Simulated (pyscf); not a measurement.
**Four-centre exchange: H₃C–GaH–CH₃ + HCl → H₃C–Ga(CH₃)–Cl + H₂**

Gas phase, singlet surface, charge 0. Bonds broken: Ga2–H7, Cl11–H12. Bonds formed: Ga2–Cl11, H7–H12. PySCF, gas phase, ωB97X-D3(BJ)/def2-SVP geometries.

Transition state (Å):

```xyz
12

C     -1.9125     1.4890     0.2293
Ga    -0.3268     0.3721     0.4666
C      0.1602    -1.4302    -0.1105
H     -1.9438     1.9035    -0.7916
H     -2.8316     0.9033     0.3868
H     -1.9051     2.3271     0.9416
H      1.0546     1.3154     0.7861
H      1.0194    -1.8018     0.4669
H      0.4344    -1.4328    -1.1781
H     -0.6816    -2.1267     0.0262
Cl     0.0961     0.3783     2.9992
H      0.8350     1.0305     1.8974
```

One imaginary mode, 824i cm⁻¹; descent along it reached the two sides named, in the forms told below.

| bond | change | reactant side (Å) | saddle | product side |
|---|---|---|---|---|
| Ga2–H7 | breaks | 1.586 | 1.703 | 2.6 |
| Cl11–H12 | breaks | 1.287 | 1.478 | 3.0 |
| Ga2–Cl11 | forms | 2.8 | 2.568 | 2.179 |
| H7–H12 | forms | 2.7 | 1.168 | 0.762 |

Electronic energies relative to the separated reactants (kJ/mol):

```json
[
 {"level": "ωB97X-D3(BJ)/def2-TZVP", "barrier": "-3.8", "reaction energy": "-136.0", "reverse barrier": "132.2"},
 {"level": "PBE/def2-TZVP", "barrier": "-16.8", "reaction energy": "-124.0", "reverse barrier": "107.2"},
 {"level": "r²SCAN/def2-TZVP", "barrier": "-19.1", "reaction energy": "-133.0", "reverse barrier": "114.0"},
 {"level": "B3LYP-D3(BJ)/def2-TZVP", "barrier": "-3.7", "reaction energy": "-129.5", "reverse barrier": "125.8"},
 {"level": "PBE0-D3(BJ)/def2-TZVP", "barrier": "-13.1", "reaction energy": "-127.1", "reverse barrier": "114.0"},
 {"level": "M06-2X/def2-TZVP", "barrier": "-5.7", "reaction energy": "-143.9", "reverse barrier": "138.2"},
 {"level": "ωB97M-D3(BJ)/def2-TZVP", "barrier": "6.8", "reaction energy": "-123.1", "reverse barrier": "129.8"},
 {"level": "HF/def2-TZVP", "barrier": "61.9", "reaction energy": "-123.1", "reverse barrier": "185.0"}
]
```

With ωB97M-D3(BJ)/def2-TZVP energies and thermal terms (ideal gas, 1 atm, RRHO with modes under 100 cm⁻¹ raised to 100, one conformer, R ln 2 for rigid chiral ones), in kJ/mol:

```csv
T (K),ΔH‡,ΔG‡,ΔH,ΔG
298,5.1,47.2,-124.8,-118.4
600,4.1,90.4,-122.0,-113.1
900,5.2,133.3,-120.4,-109.1
1200,7.0,175.7,-119.7,-105.4
```

On the reactant side the descent ends in a complex, 27.7 kJ/mol under the separated species and 23.8 kJ/mol under the saddle at ωB97X-D3(BJ)/def2-TZVP. At ωB97X-D3(BJ), PBE, r²SCAN, B3LYP-D3(BJ), PBE0-D3(BJ), M06-2X the saddle lies under the separated reactants, which points to a path from their complex (located at ωB97X-D3(BJ) alone). This is the saddle that the search found; another between the same sides may lie lower. Elements up to Kr have no core potential and no relativistic terms here.
